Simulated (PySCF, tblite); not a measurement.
# C4H10O: protonation, NMR shifts, part 2 of 2

tblite 0.8.0 and PySCF 2.14.0. Atoms count from 0.

## Step 10: Harmonic vibrations (C₄H₁₁O+): PBE0-D3(BJ)/def2-SVP

What the job is given:

```
{"job": {"xc": "PBE0", "basis": "def2-SVP", "d3": "d3bj", "grid": 2, "kind": "hessian"}, "charge": 1, "multiplicity": 1}
C     -2.350316    -0.325850    -0.211146
C     -1.023878     0.358896    -0.333044
O     -0.110981    -0.173257     0.717390
C      1.296619     0.312785     0.793962
C      2.181127    -0.335270    -0.228310
H     -3.027021     0.107713    -0.962619
H     -2.801857    -0.168302     0.778318
H     -2.284433    -1.404129    -0.425523
H     -0.531632     0.195361    -1.302036
H     -1.069733     1.432199    -0.109452
H      1.585111     0.097039     1.831059
H      1.195564     1.398933     0.674113
H      1.879327    -0.108597    -1.260674
H      3.198492     0.062695    -0.092689
H      2.243395    -1.425845    -0.092141
H     -0.169673    -1.144451     0.785236
```

The log of the run:

```text
coarse grid: 12256 points
cycle   1  E = -233.4721799319  dE =  5.248e-01  |g| = 3.648e-01  |ddm| = 3.598e+00
cycle   2  E = -233.4805594668  dE = -8.380e-03  |g| = 3.228e-01  |ddm| = 7.206e-01
cycle   3  E = -233.5044970393  dE = -2.394e-02  |g| = 4.660e-02  |ddm| = 2.865e-01
cycle   4  E = -233.5049069067  dE = -4.099e-04  |g| = 1.837e-02  |ddm| = 4.608e-02
cycle   5  E = -233.5049683889  dE = -6.148e-05  |g| = 5.983e-03  |ddm| = 1.660e-02
cycle   6  E = -233.5049750816  dE = -6.693e-06  |g| = 6.917e-04  |ddm| = 4.556e-03
final grid: 115136 points
cycle   7  E = -233.5451997453  dE = -2.835e-05  |g| = 1.114e-02  |ddm| = 2.556e-02
cycle   8  E = -233.5451801255  dE =  1.962e-05  |g| = 1.525e-02  |ddm| = 1.785e-02
cycle   9  E = -233.5452264393  dE = -4.631e-05  |g| = 1.351e-03  |ddm| = 9.887e-03
cycle  10  E = -233.5452268473  dE = -4.081e-07  |g| = 1.141e-04  |ddm| = 1.172e-03
cycle  11  E = -233.5452268500  dE = -2.702e-09  |g| = 2.111e-05  |ddm| = 1.096e-04
cycle  12  E = -233.5452268501  dE = -9.470e-11  |g| = 7.768e-06  |ddm| = 2.991e-05
converged SCF energy = -233.5452268501

mode    cm-1
  1      45.4
  2      96.2
  3     206.8
  4     262.8
  5     292.5
  6     341.5
  7     451.5
  8     614.5
  9     765.9
 10     816.3
 11     826.7
 12     858.3
 13     985.9
 14    1010.7
 15    1089.9
 16    1121.9
 17    1156.0
 18    1193.5
 19    1271.1
 20    1307.9
 21    1366.9
 22    1385.8
 23    1404.3
 24    1416.1
 25    1429.5
 26    1455.0
 27    1463.6
 28    1469.9
 29    1473.0
 30    1480.9
 31    1491.8
 32    3069.3
 33    3070.3
 34    3120.6
 35    3135.4
 36    3167.1
 37    3168.4
 38    3179.3
 39    3185.8
 40    3208.1
 41    3212.8
 42    3724.6
ZPE 393.533  H(298)-E 414.926  G(298)-E 314.128 kJ/mol  S 338.08 J/(mol K)
```

It took 5.4 min on 1 thread of Arm Neoverse V1, shared host; peak memory 1.8 GiB.

Zero-point energy 393.53 kJ/mol (xTB gave 380.91).

## Step 11: Single point (C4H11O+): wB97X-D3(BJ)/def2-TZVP

Geometry: PBE0-D3(BJ)/def2-SVP.

The job, as its differences from that of step 10:

```diff
@@ -1,2 +1,2 @@
-{"job": {"xc": "PBE0", "basis": "def2-SVP", "d3": "d3bj", "grid": 2, "kind": "hessian"}, "charge": 1, "multiplicity": 1}
+{"job": {"kind": "sp", "xc": "wB97X", "basis": "def2-TZVP", "d3": "d3bj", "grid": 2}, "charge": 1, "multiplicity": 1}
 C     -2.350316    -0.325850    -0.211146
```

The log of the run:

```text
coarse grid: 12256 points
cycle   1  E = -234.1479311608  dE =  7.915e-01  |g| = 4.200e-01  |ddm| = 2.493e+00
cycle   2  E = -234.1828716730  dE = -3.494e-02  |g| = 2.555e-01  |ddm| = 5.278e-01
cycle   3  E = -234.1954953811  dE = -1.262e-02  |g| = 4.842e-02  |ddm| = 1.455e-01
cycle   4  E = -234.1959158518  dE = -4.205e-04  |g| = 2.559e-02  |ddm| = 5.485e-02
cycle   5  E = -234.1960285300  dE = -1.127e-04  |g| = 4.230e-03  |ddm| = 1.656e-02
cycle   6  E = -234.1960330495  dE = -4.519e-06  |g| = 9.520e-04  |ddm| = 6.366e-03
final grid: 115136 points
cycle   7  E = -234.1853433170  dE = -5.916e-05  |g| = 6.100e-03  |ddm| = 2.889e-02
cycle   8  E = -234.1853437615  dE = -4.445e-07  |g| = 6.176e-03  |ddm| = 5.392e-03
cycle   9  E = -234.1853498171  dE = -6.056e-06  |g| = 4.930e-04  |ddm| = 2.495e-03
cycle  10  E = -234.1853498636  dE = -4.657e-08  |g| = 2.038e-04  |ddm| = 4.697e-04
cycle  11  E = -234.1853498743  dE = -1.062e-08  |g| = 2.246e-05  |ddm| = 1.715e-04
cycle  12  E = -234.1853498745  dE = -2.937e-10  |g| = 5.472e-06  |ddm| = 5.083e-05
converged SCF energy = -234.1853498745
```

Wall time 12 s (1 thread of Arm Neoverse V1, shared host); peak memory 0.72 GiB.

## Step 12: Protonation: wB97X-D3(BJ)/def2-TZVP

This step combines the energies above: geometries from PBE0-D3(BJ)/def2-SVP, zero-point and thermal terms from PBE0-D3(BJ)/def2-SVP.

What the job is given:

```
{"job": {"kind": "pa", "geom": {"xc": "PBE0", "basis": "def2-SVP", "d3": "d3bj", "grid": 1}, "hess": 1, "level": {"xc": "wB97X", "basis": "def2-TZVP", "d3": "d3bj"}}, "charge": 0, "multiplicity": 1}
C     -2.335824    -0.241850    -0.198840
C     -0.915451     0.253745    -0.331100
O     -0.165390    -0.241437     0.742346
C      1.138200     0.260347     0.841687
C      2.094348    -0.279215    -0.208169
H     -2.954726     0.120277    -1.032989
H     -2.778980     0.106612     0.745616
H     -2.358593    -1.341623    -0.199437
H     -0.492160    -0.071670    -1.302652
H     -0.891614     1.364317    -0.333780
H      1.492327    -0.024175     1.845122
H      1.124848     1.370094     0.807260
H      1.831984     0.055458    -1.223202
H      3.119633     0.064255    -0.002585
H      2.090513    -1.379810    -0.199174
```

Output (the driver's rows laid out field by field):

```text
protonation site by site, wB97X-D3(BJ)/def2-TZVP // PBE0-D3(BJ)/def2-SVP

row 1
  formula                 C4H11O
  charge                  1
  multiplicity            1
  smiles                  CC[OH+]CC
  kept                    yes
  pieces                  1
  point_group             C1
  atom                    2
  element                 O
  electronic              864.75
  enthalpy                836.04
  free_energy             805.86
  share_gas               1.0
```

Run time: 11 min. Hardware: 1 thread of Arm Neoverse V1, shared host; peak memory 0.72 GiB.

Energy given off on adding a proton (kJ/mol, gas phase, 298 K for the thermal columns):

```tsv
site	product	electronic	enthalpy	free energy
O2	CC[OH+]CC	864.8	836.0	805.9
```

## Step 13: NMR shifts: GIAO PBE0/pcSseg-1

The job, as its differences from that of step 12:

```diff
@@ -1,2 +1,2 @@
-{"job": {"kind": "pa", "geom": {"xc": "PBE0", "basis": "def2-SVP", "d3": "d3bj", "grid": 1}, "hess": 1, "level": {"xc": "wB97X", "basis": "def2-TZVP", "d3": "d3bj"}}, "charge": 0, "multiplicity": 1}
+{"job": {"kind": "nmr", "xc": "PBE0", "basis": "pcSseg-1", "pop": false}, "charge": 0, "multiplicity": 1}
 C     -2.335824    -0.241850    -0.198840
```

Level: GIAO PBE0/pcSseg-1 NMR shielding, non-relativistic, gas phase.

The log of the run:

```text
coarse grid: 11632 points
cycle   1  E = -233.2421411688  dE =  3.382e-01  |g| = 5.747e-01  |ddm| = 3.089e+00
cycle   2  E = -233.1852577606  dE =  5.688e-02  |g| = 8.060e-01  |ddm| = 1.229e+00
cycle   3  E = -233.3088637651  dE = -1.236e-01  |g| = 8.482e-02  |ddm| = 8.066e-01
cycle   4  E = -233.3100830763  dE = -1.219e-03  |g| = 3.052e-02  |ddm| = 6.929e-02
cycle   5  E = -233.3102953722  dE = -2.123e-04  |g| = 3.496e-03  |ddm| = 2.326e-02
cycle   6  E = -233.3102977350  dE = -2.363e-06  |g| = 5.510e-04  |ddm| = 2.854e-03
final grid: 109760 points
cycle   7  E = -233.3511795523  dE = -2.847e-05  |g| = 1.115e-02  |ddm| = 2.150e-02
cycle   8  E = -233.3511605473  dE =  1.901e-05  |g| = 1.524e-02  |ddm| = 1.571e-02
cycle   9  E = -233.3512047571  dE = -4.421e-05  |g| = 1.381e-03  |ddm| = 9.339e-03
cycle  10  E = -233.3512051673  dE = -4.102e-07  |g| = 1.023e-04  |ddm| = 1.325e-03
cycle  11  E = -233.3512051695  dE = -2.126e-09  |g| = 2.780e-05  |ddm| = 1.099e-04
cycle  12  E = -233.3512051696  dE = -1.605e-10  |g| = 9.891e-06  |ddm| = 3.474e-05
converged SCF energy = -233.3512051696

GIAO shielding tensors (ppm)
atom      isotropic    diamagn.    paramagn.     s11        s22        s33       span
  0 C      166.809     246.285     -79.476    152.286    164.417    183.722     31.437
  1 C      119.511     246.703    -127.193     85.043    108.900    164.590     79.547
  2 O      281.637     398.470    -116.833    244.729    281.667    318.517     73.788
  3 C      117.113     243.019    -125.906     86.611     98.200    166.528     79.916
  4 C      169.788     248.941     -79.153    150.802    173.731    184.830     34.028
  5 H       30.337      27.895       2.442     26.527     27.586     36.898     10.372
  6 H       29.917      28.751       1.166     26.174     27.990     35.588      9.414
  7 H       29.961      29.232       0.730     26.057     28.301     35.525      9.468
  8 H       27.635      32.351      -4.716     22.372     29.024     31.509      9.137
  9 H       28.501      31.495      -2.994     24.754     27.966     32.783      8.029
 10 H       27.430      29.405      -1.976     22.134     27.364     32.790     10.656
 11 H       28.046      30.475      -2.429     23.215     28.357     32.565      9.350
 12 H       29.676      30.808      -1.132     25.201     29.552     34.276      9.075
 13 H       30.546      28.140       2.406     26.893     27.605     37.139     10.246
 14 H       30.252      29.772       0.480     26.681     28.095     35.980      9.299
```

It took 9.7 s on 1 thread of Arm Neoverse V1, shared host; peak memory 0.71 GiB.

Shifts follow as δ = σ(reference) − σ, with reference shieldings (ppm) from runs at the same level and on the same kind of geometry: 1H TMS 31.27, 13C TMS 184.4, 17O H2O 334.6. The references are single molecules in the gas phase, so shifts against H2O, NH3, PH3, H3PO4 or CFCl3 are not on the usual liquid scales and can be off by tens of ppm. Atoms listed in one row are averaged.

```tsv
atoms	environment	σ (ppm)	δ (ppm)	δ scaled to CDCl3
C1, C3	sp3 CH2 bonded to O	118.3	66.1	63.7
C0, C4	methyl carbon	168.3	16.1	15.1
H8, H9, H10, H11	hydrogen on an sp3 CH2 bonded to O	27.90	3.36	3.40
H5, H6, H7, H12, H13, H14	hydrogen on a methyl carbon	30.11	1.15	1.31
O2	ether oxygen	281.6	52.9	–
```

The scaled column applies a straight-line fit of computed shieldings to shifts measured in CDCl3 (root-mean-square error 0.21 ppm for H, 2.0 ppm for C).

## Step 14: NMR shifts (C4H11O+): GIAO PBE0/pcSseg-1

What the job is given:

```
{"job": {"kind": "nmr", "xc": "PBE0", "basis": "pcSseg-1", "pop": false}, "charge": 1, "multiplicity": 1}
C     -2.350316    -0.325850    -0.211146
C     -1.023878     0.358896    -0.333044
O     -0.110981    -0.173257     0.717390
C      1.296619     0.312785     0.793962
C      2.181127    -0.335270    -0.228310
H     -3.027021     0.107713    -0.962619
H     -2.801857    -0.168302     0.778318
H     -2.284433    -1.404129    -0.425523
H     -0.531632     0.195361    -1.302036
H     -1.069733     1.432199    -0.109452
H      1.585111     0.097039     1.831059
H      1.195564     1.398933     0.674113
H      1.879327    -0.108597    -1.260674
H      3.198492     0.062695    -0.092689
H      2.243395    -1.425845    -0.092141
H     -0.169673    -1.144451     0.785236
```

Method: GIAO PBE0/pcSseg-1 NMR shielding, non-relativistic, gas phase.

The log of the run:

```text
coarse grid: 12256 points
cycle   1  E = -233.5986707527  dE =  5.604e-01  |g| = 3.862e-01  |ddm| = 3.129e+00
cycle   2  E = -233.6064702729  dE = -7.800e-03  |g| = 3.468e-01  |ddm| = 5.928e-01
cycle   3  E = -233.6324465340  dE = -2.598e-02  |g| = 5.089e-02  |ddm| = 2.406e-01
cycle   4  E = -233.6329036876  dE = -4.572e-04  |g| = 2.077e-02  |ddm| = 3.985e-02
cycle   5  E = -233.6329781094  dE = -7.442e-05  |g| = 6.186e-03  |ddm| = 1.458e-02
cycle   6  E = -233.6329848837  dE = -6.774e-06  |g| = 7.906e-04  |ddm| = 3.880e-03
final grid: 115136 points
cycle   7  E = -233.6740841535  dE = -2.969e-05  |g| = 1.201e-02  |ddm| = 2.183e-02
cycle   8  E = -233.6740608905  dE =  2.326e-05  |g| = 1.676e-02  |ddm| = 1.485e-02
cycle   9  E = -233.6741129521  dE = -5.206e-05  |g| = 1.488e-03  |ddm| = 8.411e-03
cycle  10  E = -233.6741134218  dE = -4.697e-07  |g| = 1.149e-04  |ddm| = 1.020e-03
cycle  11  E = -233.6741134245  dE = -2.679e-09  |g| = 2.473e-05  |ddm| = 9.819e-05
cycle  12  E = -233.6741134246  dE = -1.197e-10  |g| = 8.966e-06  |ddm| = 2.598e-05
converged SCF energy = -233.6741134246

GIAO shielding tensors (ppm)
atom      isotropic    diamagn.    paramagn.     s11        s22        s33       span
  0 C      169.796     247.832     -78.035    153.266    171.705    184.418     31.153
  1 C      100.221     251.683    -151.463     46.044     85.514    169.104    123.060
  2 O      252.894     399.546    -146.652    178.906    267.240    312.536    133.630
  3 C       97.855     248.377    -150.522     46.008     76.725    170.832    124.823
  4 C      170.729     249.128     -78.399    152.585    176.185    183.417     30.832
  5 H       29.038      25.868       3.169     24.831     25.613     36.669     11.838
  6 H       29.103      27.710       1.393     24.892     27.000     35.417     10.524
  7 H       29.634      28.876       0.758     25.357     27.882     35.662     10.305
  8 H       26.411      32.571      -6.160     21.356     27.763     30.116      8.760
  9 H       26.835      30.999      -4.164     22.534     26.905     31.066      8.532
 10 H       26.211      28.669      -2.457     21.221     26.022     31.391     10.170
 11 H       26.664      30.421      -3.756     22.156     26.721     31.116      8.960
 12 H       29.190      30.001      -0.811     24.826     28.374     34.371      9.545
 13 H       29.227      25.934       3.293     25.070     25.607     37.004     11.933
 14 H       29.572      28.877       0.695     25.652     27.415     35.647      9.995
 15 H       28.328      35.105      -6.777     19.149     26.803     39.033     19.883
```

Wall time 11 s (1 thread of Arm Neoverse V1, shared host); peak memory 0.74 GiB.

Shifts follow as δ = σ(reference) − σ, with reference shieldings (ppm) from runs at the same level and on the same kind of geometry: 1H TMS 31.27, 13C TMS 184.4, 17O H2O 334.6. The references are single molecules in the gas phase, so shifts against H2O, NH3, PH3, H3PO4 or CFCl3 are not on the usual liquid scales and can be off by tens of ppm. Atoms listed in one row are averaged.

```tsv
atoms	environment	σ (ppm)	δ (ppm)
C1, C3	carbon bonded to C, O, 2 H	99.0	85.4
C0, C4	carbon bonded to C, 3 H	170.3	14.1
H8, H9, H10, H11	hydrogen on a carbon bonded to C, O	26.53	4.74
H15	hydrogen on an oxygen bonded to 2 C	28.33	2.94
H5, H6, H7, H12, H13, H14	hydrogen on a carbon bonded to C	29.29	1.97
O2	oxygen bonded to 2 C, H	252.9	81.7
```

## Step 15: Spectra of the species

What the job is given:

```
{"job": {"kind": "pa", "geom": {"xc": "PBE0", "basis": "def2-SVP", "d3": "d3bj", "grid": 1}, "hess": 1, "level": {"xc": "wB97X", "basis": "def2-TZVP", "d3": "d3bj"}, "spectra": true}, "charge": 0, "multiplicity": 1}
C     -2.335824    -0.241850    -0.198840
C     -0.915451     0.253745    -0.331100
O     -0.165390    -0.241437     0.742346
C      1.138200     0.260347     0.841687
C      2.094348    -0.279215    -0.208169
H     -2.954726     0.120277    -1.032989
H     -2.778980     0.106612     0.745616
H     -2.358593    -1.341623    -0.199437
H     -0.492160    -0.071670    -1.302652
H     -0.891614     1.364317    -0.333780
H      1.492327    -0.024175     1.845122
H      1.124848     1.370094     0.807260
H      1.831984     0.055458    -1.223202
H      3.119633     0.064255    -0.002585
H      2.090513    -1.379810    -0.199174
```

The log of the run:

```text
nmr CCOCC +0: GIAO PBE0/pcSseg-1 NMR shielding, non-relativistic, gas phase
nmr CC[OH+]CC +1: GIAO PBE0/pcSseg-1 NMR shielding, non-relativistic, gas phase
```

It took 20 s on 1 thread of Arm Neoverse V1, shared host; peak memory 0.74 GiB.

This step only lists the spectra that were run on the species above.

## Step 16: Summary of results

What follows sums up all 2 parts.

| quantity | value |
| --- | --- |
| strongest single infrared mode (GFN2-xTB) | 1130 cm⁻¹, 100 km/mol |
| zero-point energy (GFN2-xTB) | 83.9 kcal/mol |
| point group | C1 |
| rotational constants (main isotopes) | 13.88, 2.51, 2.35 GHz |
| proton affinity (−ΔH), O2 (wB97X-D3(BJ)/def2-TZVP) | 836.0 kJ/mol |
| 13C shifts against TMS (PBE0/pcSseg-1, means over atoms taken as alike) | 66.1, 16.1 ppm |
| 1H shifts against TMS (PBE0/pcSseg-1, means over atoms taken as alike) | 3.36, 1.15 ppm |
| 17O shifts against H2O (PBE0/pcSseg-1) | 52.9 ppm |

No mode is imaginary among the 39: a minimum at this level. The strongest single mode, at 1130 cm⁻¹, is spread over many atoms; the largest shares are those of O2, C3. Unscaled tight-binding wavenumbers are off by several per cent, some by more. Its intensities can rank the bands wrongly. The optimisation took 3 steps and gained 0.037 eV; among the close pairs (by a distance rule), C4–H13 changed most, from 1.086 to 1.101 Å (PBE0/def2-SVP). The proton affinity (−ΔH) at O2 is 836.0 kJ/mol at wB97X-D3(BJ)/def2-TZVP; zero-point and thermal terms move it by -28.8 kJ/mol from the electronic value. C1, C3 (mean) (sp3 CH2 bonded to O) lies farthest downfield among carbon, at 66.1 ppm; pulled downfield by the heteroatom. The most deshielded hydrogen is H8, H9, H10, H11 (mean) (hydrogen on an sp3 CH2 bonded to O), at 3.36 ppm: its carbon carries O, an electronegative neighbour. At PBE0/pcSseg-1: The widest tensor belongs to C1, C3: span 80 ppm, with a paramagnetic part of -127 ppm.
